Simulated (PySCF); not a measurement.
The first ionisation energy along the noble gases

All values are computed (PySCF 2.14, energy differences of UHF-based or UKS calculations, no spin-orbit coupling). Values in eV. The last column holds reference values (NIST; (s) semi-empirical, (t) theoretical, else measured). Unmarked ones compare directly (S terms, centres of terms, or small fine structure); those marked * lie between the lowest fine-structure levels and include a spin-orbit shift.

| element | configurations | UHF | MP2 (valence) | SCS-MP2 (valence) | CCSD (valence) | CCSD(T) (valence) | reference |
| --- | --- | --- | --- | --- | --- | --- | --- |
| He (cc-pVTZ, non-relativistic) | 1s2 → 1s1 | 23.463 | 24.364 | 24.545 | 24.526 | 24.526 | 24.587 |
| Ne (cc-pVTZ, non-relativistic) | [Ne] → [He] 2s2 2p5 | 19.673 | 21.510 | 21.365 | 21.252 | 21.299 | 21.597 |
| Ar (cc-pV(T+d)Z, non-relativistic) | [Ar] → [Ne] 3s2 3p5 | 14.571 | 15.683 | 15.580 | 15.500 | 15.541 | 15.819 |
| Kr (cc-pVTZ-PP with ECP10MDF, ECP) | [Kr] → [Ar] 3d10 4s2 4p5 | 13.099 | 14.025 | 13.941 | 13.907 | 13.942 | 14.222 |
| Rn (cc-pVTZ-PP with ECP60MDF, ECP) | [Rn] → [Xe] 4f14 5d10 6s2 6p5 | 10.844 | 11.573 | 11.515 | 11.512 | 11.543 | 10.748 * |

```tsv
method	elements	mean error (eV)	mean absolute error (eV)	largest error (eV)
UHF	4	-1.355	1.355	-1.923
MP2 (valence)	4	-0.161	0.161	-0.223
SCS-MP2 (valence)	4	-0.198	0.198	-0.281
CCSD (valence)	4	-0.260	0.260	-0.345
CCSD(T) (valence)	4	-0.229	0.229	-0.298
```

Errors include the incompleteness of the basis and the frozen core.

"Valence" correlates the outer s and p shells and, in groups 3 to 12 and the f block, the outer d or f shell, open or full, or the next shell where the ion has no valence electron left; the wider scheme adds the next inner shell.
